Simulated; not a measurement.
`COCCO`, one more setting.

```yaml
crystal:
  periodic: [false, false, false]
  atoms:
    - {symbol: C, position_ang: [-0.895058, 1.285424, 0.741869]}
    - {symbol: O, position_ang: [0.044288, 1.090727, -0.284345]}
    - {symbol: C, position_ang: [-0.071431, -0.157674, -0.934746]}
    - {symbol: C, position_ang: [0.583447, -1.261921, -0.133023]}
    - {symbol: O, position_ang: [1.929871, -0.958527, 0.136865]}
    - {symbol: H, position_ang: [-0.737621, 2.289044, 1.137218]}
    - {symbol: H, position_ang: [-1.920774, 1.211844, 0.356743]}
    - {symbol: H, position_ang: [-0.779696, 0.565249, 1.561212]}
    - {symbol: H, position_ang: [0.448417, -0.045530, -1.889605]}
    - {symbol: H, position_ang: [-1.125897, -0.396226, -1.135142]}
    - {symbol: H, position_ang: [0.026911, -1.442597, 0.798629]}
    - {symbol: H, position_ang: [0.561610, -2.191370, -0.708612]}
    - {symbol: H, position_ang: [1.956435, -0.023240, 0.367640]}
basis:
  gaussian: {orbitals: cc-pVTZ, fitting: {mean_field: cc-pVTZ-jkfit}}
hamiltonian: {xc: {name: HF}}
correlation: {method: rpa}
scf: {lower_state_search: full}
```

```sh
$ dft run in.yaml --threads 4 --pin off --events-out ev --progress --plain --max-ram 10444MiB
```

Output, abridged:

```
Functional definition: HF
635 factors; integrals over basis functions are off by at most 6.9e-1 eV
mean field evaluation 1: about -7290.9349 eV, gradient 3.8e1 eV
mean field evaluation 2: about -7293.6370 eV, gradient 1.9e1 eV
mean field evaluation 4: about -7294.2879 eV, gradient 8.0e-1 eV
mean field -7294.29003527 eV, -268.0602145487 hartree, gradient 2.1e-6 eV, S^2 0.000000; 0 other end points of the search recorded, 0 dependent functions left out
5 core orbitals not correlated: weight in the atoms' cores, before any rotation towards them, 1.000 or more for the frozen orbitals, at most 0.000 for the correlated occupied ones
reference -7294.29003527 eV, -268.0602145487 hartree; 16, 16 occupied and 241, 241 virtual orbitals, 635 factors
Total energy: -7326.96754704 eV, -269.2610909568 hartree
```

It took 0.6 s on 4 threads of an AMD EPYC 9R45 on a shared host, with 0.49 GiB of host memory at the peak.
